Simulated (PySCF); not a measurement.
# Static response to an electric field

Compound: C6H10.
Atom-mapped SMILES: `[CH2:1]=[C:2]=[CH:3][CH:4]([CH3:5])[CH3:6]` (hydrogens: H7, H8 on C1; H9 on C3; H10 on C4; H11, H12, H13 on C5; H14, H15, H16 on C6)

Structure used (GFN2-xTB), in Å, numbered top down from 1:
```
atom  x, y, z in Å
C1     3.0334    0.6048    0.1086
C2     1.8488    0.2063   -0.2299
C3     0.6559   -0.1844   -0.5519
C4    -0.5728    0.0395    0.2925
C5    -1.5859    0.8825   -0.4828
C6    -1.1835   -1.3073    0.6815
H7     3.4101    1.5757   -0.1735
H8     3.7024   -0.0204    0.6792
H9     0.4910   -0.7122   -1.4832
H10   -0.2827    0.5768    1.2016
H11   -1.8890    0.3692   -1.3937
H12   -1.1541    1.8432   -0.7550
H13   -2.4722    1.0599    0.1228
H14   -2.0656   -1.1580    1.3006
H15   -0.4660   -1.9056    1.2391
H16   -1.4775   -1.8611   -0.2082
```

Level: PBE0/def2-SVPD (PySCF), static field, nuclei fixed, core orbitals frozen in the response. The polarisability tensor in these axes (au):

```
x   105.04  10.37   5.40
y    10.37  65.84  -0.64
z     5.40  -0.64  61.19
```

Question: What are the eigenvalues, a third of the trace, and Δα (Δα² = ½Σ(αi − αj)² over the three pairs)?

Answer: Principal values 59.63, 64.28 and 108.17 au; mean 77.36 au = 11.46 Å³ = 12.75 × 10⁻⁴⁰ C²·m²/J; Δα = 46.39 au (60 % of the mean).

Question: What is the dipole moment, and where does it point?

Answer: (-0.43, 0.00, 0.15) D, 0.46 D in size, pointing from the negative to the positive side. Measured along this direction, the outermost atoms are H7 and H8 at the negative end and H14 and H13 at the positive end.

Question: What depolarisation ratio follows for Rayleigh scattering of linearly polarised light, taking the static tensor?

Answer: ρ = 3Δα²/(45ᾱ² + 4Δα²) = 6456.3/(269300 + 8608.4) = 0.0232.

Question: Molar refractivity from α?

Answer: Lorentz–Lorenz: R = (4π/3)N_A α = 2.5225 cm³/(mol·Å³) × 11.46 Å³ = 28.9 cm³/mol, in the limit of long wavelengths.

Question: Find the Langevin capture rate constant for NH4+ (18.034 u) meeting this molecule (82.078 u), k = 2.342 × 10⁻⁹ cm³/s × √(α in Å³ / reduced mass in u).

Answer: The reduced mass is 14.79 u, so k = 2.06 × 10⁻⁹ cm³/s. The formula leaves out the permanent dipole, which adds to the capture rate.

Question: What are the principal values of the traceless quadrupole moment, Θ = ½Σq(3rr − r²1), about the centre of nuclear charge?

Answer: -1.42, -1.29, 2.71 D·Å. The values depend on the origin, since the dipole doesn't vanish. The electronic extent ⟨r²⟩ about the same centre is 783 bohr², a root-mean-square distance of 2.18 Å for the 46 electrons.

Question: What would n − 1 = 2πNα be for an ideal gas of these molecules at 400 K and 1 atm, electronic part alone?

Answer: N = p/kT = 1.8347 × 10¹⁹ cm⁻³, so n − 1 = 2π × N × 11.46 × 10⁻²⁴ cm³ = 1322 × 10⁻⁶ at long wavelengths.

One conformer (not necessarily the lowest) at the GFN2-xTB geometry, without solvent, vibrations or thermal averaging.

The run behind these numbers computed excited states as well. The run took 48 s of wall time on an Arm Neoverse N1 with one thread, on a shared host, and the process peaked at 0.79 GiB of memory.
